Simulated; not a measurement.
Program: an electronic-structure code.

input.yaml

```yaml
crystal:
  periodic: [false, false, false]
  atoms:
    - { symbol: Al, position_ang: [-0.002734, 0.00559, -0.036737] }
    - { symbol: F, position_ang: [0.004911, -0.003456, 1.636144] }
    - { symbol: C, position_ang: [1.706184, 0.012881, -0.972984] }
    - { symbol: H, position_ang: [2.049287, -1.020558, -1.146952] }
    - { symbol: H, position_ang: [1.627938, 0.49498, -1.958929] }
    - { symbol: H, position_ang: [2.492245, 0.520345, -0.395333] }
    - { symbol: H, position_ang: [-1.442131, -0.009881, -0.711009] }
basis:
  gaussian: { orbitals: def2-TZVP }
hamiltonian:
  xc: pbe
  dispersion: d4
md:
  timestep: -0.5
  n_steps: 25
  ensemble: nvt_nose_hoover
  temperature: 500.0
  initial_velocities: maxwell_boltzmann
  seed: 319794
  nose_hoover: { tau: 50.0, chain_length: 5 }
```

Command:

```bash
$ dft run input.yaml --threads 2 --pin off --max-ram 3072MiB --backend cpu --events-out ev --progress --plain --runs-dir out
```

Does this input run?

The program refused the input.

```
Error: invalid value for `md.timestep`: must be finite and > 0; got -0.5 fs
```

Time and hardware: the PBE-D4/def2-TZVP dynamics run behind this (7 atoms in its input) lasted 0.02 s of wall time on 2 threads of Arm Neoverse V2. The host was shared with other jobs. The program was a development build.
